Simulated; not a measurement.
# C2H4B radical: an energy map over angle B1–C2–C3 and dihedral B1–C2–C3–H6

How does the energy of C2H4B, SMILES [BH]C=C, spin multiplicity 2 change over two coordinates at once? A grid of runs gives the map.

Computed with an electronic-structure code. Level: UKS r2SCAN0-D4/def2-TZVP.

## (1) The starting structure

SMILES `[BH]C=C`, 7 atoms, charge 0, spin multiplicity 2.

Atoms are counted from 1 here; the program's logs count them from 0.

Bond lengths: B1–C2 1.438 Å, B1–H4 1.195 Å, C2–C3 1.392 Å, C2–H5 1.121 Å, C3–H6 1.099 Å, C3–H7 1.100 Å. Angles: C2–B1–H4 173.8°, B1–C2–C3 138.7°, B1–C2–H5 105.1°, C3–C2–H5 116.2°, C2–C3–H6 121.2°, C2–C3–H7 121.2°, H6–C3–H7 117.5°.

Coordinates:

```
B    -1.27355   -0.29206   -0.74936
C    -0.06488    0.25743   -0.19595
C     0.92445   -0.09898    0.71620
H    -2.29673   -0.63403   -1.26359
H     0.05242    1.25749   -0.68834
H     1.76718    0.57202    0.93417
H     0.89111   -1.06185    1.24686
```

This geometry comes from a loose relaxation at PBE in a small basis, which is not shown.

## (2) Geometry optimisation

Contents of input.yaml:

```yaml
crystal:
  periodic: [false, false, false]
  atoms:
    - { symbol: B, position_ang: [-1.273554, -0.292062, -0.749359] }
    - { symbol: C, position_ang: [-0.064881, 0.257428, -0.195949] }
    - { symbol: C, position_ang: [0.924451, -0.098982, 0.716199] }
    - { symbol: H, position_ang: [-2.296726, -0.634033, -1.263589] }
    - { symbol: H, position_ang: [0.052415, 1.257493, -0.688342] }
    - { symbol: H, position_ang: [1.767179, 0.572016, 0.93417] }
    - { symbol: H, position_ang: [0.891107, -1.061851, 1.24686] }
magnetization:
  spin_polarized: true
  initial_magnetization: 1
basis:
  gaussian: { orbitals: def2-TZVP }
hamiltonian:
  xc: { name: r2SCAN0 }
  dispersion: d4
output:
  forces: true
relax:
  f_tol: 0.003
  max_steps: 120
```

On the command line:

```
$ dft run input.yaml --threads 1 --pin off --max-ram 2560MiB --backend cpu --events-out ev --progress --plain --runs-dir out
```

What it wrote, shortened:

```text
Warning: RAYON_NUM_THREADS=1 ignored (pool sized by the plan → 1); use --threads N
[...]
Functional definition: r2SCAN0
[...]
705 factors; their error is unknown
[...]
mean field -2811.18102225 eV, -103.3089970806 hartree, gradient 2.6e-5 eV, S^2 0.811691; 2 other end points of the search recorded, 0 dependent functions left out
[...]
reference -2811.18103398 eV, -103.3089975119 hartree; 11, 10 occupied and 106, 107 virtual orbitals, 705 factors
relax step   1: F+E_penalty+E_count = -2811.20618332 eV  Δ(F+E_penalty+E_count) = +0.000e0 eV  max|allowed force component| = 6.701e-1 eV/Å  Δτ_max = 0.0000 Å  (48 SCF iters, accepted)
[...]
relax step   3: F+E_penalty+E_count = -2811.25711229 eV  Δ(F+E_penalty+E_count) = -3.821e-3 eV  max|allowed force component| = 6.832e-2 eV/Å  Δτ_max = 0.0154 Å  (42 SCF iters, accepted)
[...]
relax step   5: F+E_penalty+E_count = -2811.25904181 eV  Δ(F+E_penalty+E_count) = -1.466e-3 eV  max|allowed force component| = 4.343e-2 eV/Å  Δτ_max = 0.0401 Å  (42 SCF iters, accepted)
[...]
relax step   7: F+E_penalty+E_count = -2811.25911264 eV  Δ(F+E_penalty+E_count) = -4.665e-6 eV  max|allowed force component| = 1.036e-2 eV/Å  Δτ_max = 0.0016 Å  (32 SCF iters, accepted)
[...]
relax step   8: F+E_penalty+E_count = -2811.25912737 eV  Δ(F+E_penalty+E_count) = -1.473e-5 eV  max|allowed force component| = 1.086e-2 eV/Å  Δτ_max = 0.0038 Å  (45 SCF iters, accepted)
[...]
relax step   9: F+E_penalty+E_count = -2811.25915039 eV  Δ(F+E_penalty+E_count) = -2.302e-5 eV  max|allowed force component| = 5.343e-4 eV/Å  Δτ_max = 0.0024 Å  (34 SCF iters, accepted)
705 factors; their error is unknown
[...]
mean field -2811.23388050 eV, -103.3109395856 hartree, gradient 1.9e-5 eV, S^2 0.807632; 3 other end points of the search recorded, 0 dependent functions left out
[...]
reference -2811.23389214 eV, -103.3109400132 hartree; 11, 10 occupied and 106, 107 virtual orbitals, 705 factors
Total energy: -2811.25916202 eV, -103.3118686645 hartree
Atom 0 at    -1.248410    -0.285043    -0.734719 Å, force    -0.000163     0.000142     0.000318 eV/Å
Atom 1 at    -0.059816     0.297310    -0.215290 Å, force    -0.000154    -0.000534     0.000248 eV/Å
Atom 2 at     0.896889    -0.097905     0.696547 Å, force     0.000236     0.000046     0.000380 eV/Å
Atom 3 at    -2.245235    -0.680276    -1.201053 Å, force     0.000143     0.000101    -0.000288 eV/Å
Atom 4 at     0.084730     1.278860    -0.677540 Å, force    -0.000042     0.000214    -0.000350 eV/Å
Atom 5 at     1.735352     0.535671     0.931423 Å, force    -0.000115    -0.000052    -0.000119 eV/Å
Atom 6 at     0.836482    -1.048609     1.200621 Å, force     0.000094     0.000083    -0.000190 eV/Å
Dipole moment:    -0.109264     0.004480    -0.077832 e Å
```

Wall time 68 s (1 thread of Arm Neoverse V1, shared host); peak memory 0.23 GiB.

Step by step:

```tsv
step	energy from step 1 (eV)	largest force component (eV/Å)
1	0.0000	0.6701
2	-0.0471	0.1959
3	-0.0509	0.0683
4	-0.0514	0.0606
5	-0.0529	0.0434
6	-0.0529	0.0239
7	-0.0529	0.0104
8	-0.0529	0.0109
9	-0.0530	0.0005
```

Bonds that changed most:

```tsv
bond	before (Å)	after (Å)	change (Å)
C2–H5	1.121	1.095	-0.026
B1–H4	1.195	1.169	-0.026
C3–H6	1.099	1.077	-0.022
C3–H7	1.100	1.078	-0.022
B1–C2	1.438	1.422	-0.017
C2–C3	1.392	1.379	-0.013
```

## (3) Setting up the map

The axes are (1) angle B1–C2–C3: 9 values from 89.7 to 179.0 °; (2) dihedral B1–C2–C3–H6: 10 values from −180 to 144 °, periodic.

Nothing else is relaxed (all other coordinates rigid). Energies count from the relaxed molecule at the same level.

Of the runs on the grid, 3 are shown in the steps below; the others differ only in the two coordinates.

## (4) Grid point angle B1–C2–C3 = 123.2°, dihedral B1–C2–C3–H6 = −36°

Contents of input.yaml:

```yaml
crystal:
  periodic: [false, false, false]
  atoms:
    - { symbol: B, position_ang: [-1.182288, -0.503442, -0.562494] }
    - { symbol: C, position_ang: [-0.059816, 0.29731, -0.21529] }
    - { symbol: C, position_ang: [0.896889, -0.097905, 0.696547] }
    - { symbol: H, position_ang: [-2.14016, -1.086826, -0.893371] }
    - { symbol: H, position_ang: [0.08473, 1.27886, -0.67754] }
    - { symbol: H, position_ang: [0.62988, -0.670868, 1.568342] }
    - { symbol: H, position_ang: [1.937017, 0.152761, 0.566641] }
magnetization:
  spin_polarized: true
  initial_magnetization: 1
basis:
  gaussian: { orbitals: def2-TZVP }
hamiltonian:
  xc: { name: r2SCAN0 }
  dispersion: d4
output:
  forces: true
```

On the command line:

```
$ dft run input.yaml --threads 1 --pin off --max-ram 2560MiB --backend cpu --events-out ev --progress --plain --runs-dir out
```

What it wrote, shortened:

```text
Warning: RAYON_NUM_THREADS=1 ignored (pool sized by the plan → 1); use --threads N
[...]
Functional definition: r2SCAN0
[...]
705 factors; their error is unknown
[...]
mean field -2810.89390025 eV, -103.2984455419 hartree, gradient 3.4e-5 eV, S^2 0.816077; 2 other end points of the search recorded, 0 dependent functions left out
[...]
reference -2810.89391177 eV, -103.2984459652 hartree; 11, 10 occupied and 106, 107 virtual orbitals, 705 factors
Total energy: -2810.91935871 eV, -103.2993811229 hartree
Atom 0 at    -1.182288    -0.503442    -0.562494 Å, force     0.003119     0.724272    -0.066419 eV/Å
Atom 1 at    -0.059816     0.297310    -0.215290 Å, force    -0.920478     0.348528    -0.458696 eV/Å
Atom 2 at     0.896889    -0.097905     0.696547 Å, force     0.671881    -0.281685     0.855364 eV/Å
Atom 3 at    -2.140160    -1.086826    -0.893371 Å, force     0.046424    -0.179381     0.122516 eV/Å
Atom 4 at     0.084730     1.278860    -0.677540 Å, force     0.033189    -0.454200    -0.480987 eV/Å
Atom 5 at     0.629880    -0.670868     1.568342 Å, force     0.154064    -0.488801    -0.171310 eV/Å
Atom 6 at     1.937017     0.152761     0.566641 Å, force     0.011800     0.331267     0.199531 eV/Å
Dipole moment:    -0.103762    -0.039016    -0.052132 e Å
```

It took 11 s on 1 thread of Arm Neoverse V1, shared host; peak memory 0.22 GiB.

That is 33 kJ/mol from the zero.

## (5) Grid point angle B1–C2–C3 = 134.4°, dihedral B1–C2–C3–H6 = −180°

Contents of input.yaml:

```yaml
crystal:
  periodic: [false, false, false]
  atoms:
    - { symbol: B, position_ang: [-1.247142, -0.291854, -0.729916] }
    - { symbol: C, position_ang: [-0.059816, 0.29731, -0.21529] }
    - { symbol: C, position_ang: [0.896889, -0.097905, 0.696547] }
    - { symbol: H, position_ang: [-2.243387, -0.692897, -1.192514] }
    - { symbol: H, position_ang: [0.08473, 1.27886, -0.67754] }
    - { symbol: H, position_ang: [1.733706, 0.536989, 0.93372] }
    - { symbol: H, position_ang: [0.83812, -1.04992, 1.198334] }
magnetization:
  spin_polarized: true
  initial_magnetization: 1
basis:
  gaussian: { orbitals: def2-TZVP }
hamiltonian:
  xc: { name: r2SCAN0 }
  dispersion: d4
output:
  forces: true
```

On the command line:

```
$ dft run input.yaml --threads 1 --pin off --max-ram 2560MiB --backend cpu --events-out ev --progress --plain --runs-dir out
```

What it wrote, shortened:

```text
Warning: RAYON_NUM_THREADS=1 ignored (pool sized by the plan → 1); use --threads N
[...]
Functional definition: r2SCAN0
[...]
705 factors; their error is unknown
[...]
mean field -2811.23381926 eV, -103.3109373351 hartree, gradient 2.4e-5 eV, S^2 0.807641; 2 other end points of the search recorded, 0 dependent functions left out
[...]
reference -2811.23383090 eV, -103.3109377629 hartree; 11, 10 occupied and 106, 107 virtual orbitals, 705 factors
Total energy: -2811.25910561 eV, -103.3118665914 hartree
Atom 0 at    -1.247142    -0.291854    -0.729916 Å, force    -0.012332     0.010405    -0.016556 eV/Å
Atom 1 at    -0.059816     0.297310    -0.215290 Å, force     0.010303     0.001691     0.004442 eV/Å
Atom 2 at     0.896889    -0.097905     0.696547 Å, force     0.008772     0.001214     0.004447 eV/Å
Atom 3 at    -2.243387    -0.692897    -1.192514 Å, force     0.000652    -0.004274     0.002183 eV/Å
Atom 4 at     0.084730     1.278860    -0.677540 Å, force    -0.009105    -0.009062     0.003766 eV/Å
Atom 5 at     1.733706     0.536989     0.933720 Å, force     0.002239    -0.001548    -0.001669 eV/Å
Atom 6 at     0.838120    -1.049920     1.198334 Å, force    -0.000530     0.001575     0.003387 eV/Å
Dipole moment:    -0.109332     0.003472    -0.077268 e Å
```

Run time: 9.3 s. Hardware: 1 thread of Arm Neoverse V1, shared host; peak memory 0.22 GiB.

Energy on the map's scale: 0 kJ/mol.

## (6) Grid point angle B1–C2–C3 = 89.7°, dihedral B1–C2–C3–H6 = −144°

Contents of input.yaml:

```yaml
crystal:
  periodic: [false, false, false]
  atoms:
    - { symbol: B, position_ang: [-0.750794, -0.928339, -0.010279] }
    - { symbol: C, position_ang: [-0.059816, 0.29731, -0.21529] }
    - { symbol: C, position_ang: [0.896889, -0.097905, 0.696547] }
    - { symbol: H, position_ang: [-1.390607, -1.899843, 0.108707] }
    - { symbol: H, position_ang: [0.08473, 1.27886, -0.67754] }
    - { symbol: H, position_ang: [1.360816, 0.613801, 1.358251] }
    - { symbol: H, position_ang: [1.209391, -1.12633, 0.775677] }
magnetization:
  spin_polarized: true
  initial_magnetization: 1
basis:
  gaussian: { orbitals: def2-TZVP }
hamiltonian:
  xc: { name: r2SCAN0 }
  dispersion: d4
output:
  forces: true
```

On the command line:

```
$ dft run input.yaml --threads 1 --pin off --max-ram 2560MiB --backend cpu --events-out ev --progress --plain --runs-dir out
```

What it wrote, shortened:

```text
Warning: RAYON_NUM_THREADS=1 ignored (pool sized by the plan → 1); use --threads N
[...]
Functional definition: r2SCAN0
[...]
705 factors; their error is unknown
[...]
mean field -2810.62805222 eV, -103.2886758070 hartree, gradient 4.7e-5 eV, S^2 0.775595; 0 other end points of the search recorded, 0 dependent functions left out
[...]
reference -2810.62806359 eV, -103.2886762249 hartree; 11, 10 occupied and 106, 107 virtual orbitals, 705 factors
Total energy: -2810.65181116 eV, -103.2895489321 hartree
Atom 0 at    -0.750794    -0.928339    -0.010279 Å, force    -0.183649     1.480360    -0.617883 eV/Å
Atom 1 at    -0.059816     0.297310    -0.215290 Å, force    -0.010502    -0.335855    -1.306181 eV/Å
Atom 2 at     0.896889    -0.097905     0.696547 Å, force     0.867138    -0.586847     0.711738 eV/Å
Atom 3 at    -1.390607    -1.899843     0.108707 Å, force     0.084982    -0.042919     0.249784 eV/Å
Atom 4 at     0.084730     1.278860    -0.677540 Å, force    -1.128102    -0.416350     0.273638 eV/Å
Atom 5 at     1.360816     0.613801     1.358251 Å, force     0.133272     0.037145     0.377002 eV/Å
Atom 6 at     1.209391    -1.126330     0.775677 Å, force     0.236861    -0.135534     0.311902 eV/Å
Dipole moment:     0.088698    -0.006153     0.065226 e Å
```

Wall time 7.7 s (1 thread of Arm Neoverse V1, shared host); peak memory 0.23 GiB.

That is 59 kJ/mol from the zero.

## (7) All points together

90 points were computed. Energies in kJ/mol, from the relaxed molecule at the same level:

```csv
"dihedral B1–C2–C3–H6 (°) ↓, angle B1–C2–C3 (°) →",89.7,100.9,112.1,123.2,134.4,145.5,156.7,167.8,179.0
144,59,47,38,33,30,33,39,48,64
108,87,87,85,81,78,78,81,86,97
72,88,88,85,81,78,79,82,86,97
36,59,47,38,33,31,33,40,49,64
0,76,46,21,5,0,4,14,27,47
−36,59,47,38,33,30,33,39,48,63
−72,87,87,85,81,78,78,81,86,96
−108,87,88,85,81,78,79,82,86,97
−144,59,47,38,33,31,33,40,49,64
−180,76,46,21,5,0,4,14,27,47
```

The ⟨S²⟩ (ħ²) at each point:

```csv
"dihedral B1–C2–C3–H6 (°) ↓, angle B1–C2–C3 (°) →",89.7,100.9,112.1,123.2,134.4,145.5,156.7,167.8,179.0
144,0.775,0.795,0.813,0.816,0.813,0.811,0.808,0.804,0.799
108,0.769,0.784,0.787,0.777,0.770,0.772,0.774,0.776,0.778
72,0.769,0.784,0.787,0.776,0.769,0.771,0.774,0.776,0.778
36,0.776,0.795,0.813,0.816,0.813,0.811,0.808,0.803,0.799
0,0.798,0.804,0.807,0.808,0.808,0.807,0.806,0.804,0.802
−36,0.775,0.795,0.813,0.816,0.813,0.811,0.808,0.804,0.799
−72,0.769,0.784,0.787,0.777,0.770,0.772,0.774,0.776,0.778
−108,0.769,0.784,0.787,0.776,0.769,0.771,0.774,0.776,0.778
−144,0.776,0.795,0.813,0.816,0.813,0.811,0.808,0.803,0.799
−180,0.798,0.804,0.807,0.808,0.808,0.807,0.806,0.804,0.802
```

## (8) Summary of results

| quantity | value |
| --- | --- |
| lowest point | angle B1–C2–C3 = 134.4°, dihedral B1–C2–C3–H6 = −180°, 0 kJ/mol |
| highest computed point | angle B1–C2–C3 = 179.0°, dihedral B1–C2–C3–H6 = −108°, 97 kJ/mol above the lowest |
| ⟨S²⟩ (ħ²) | 0.769 at angle B1–C2–C3 = 89.7°, dihedral B1–C2–C3–H6 = −108° to 0.816 at angle B1–C2–C3 = 123.2°, dihedral B1–C2–C3–H6 = −144°; 0.808 at the lowest point |
| time for the whole task | 15 min on 1 thread, shared host |

What this shows: The lowest computed point is at angle B1–C2–C3 = 134.4°, dihedral B1–C2–C3–H6 = −180°, 0 kJ/mol from the relaxed molecule at the same level. The highest computed point, angle B1–C2–C3 = 179.0°, dihedral B1–C2–C3–H6 = −108°, lies 97 kJ/mol above the lowest. Between some neighbouring points the energy changes steeply; a change of electronic state there was not ruled out.
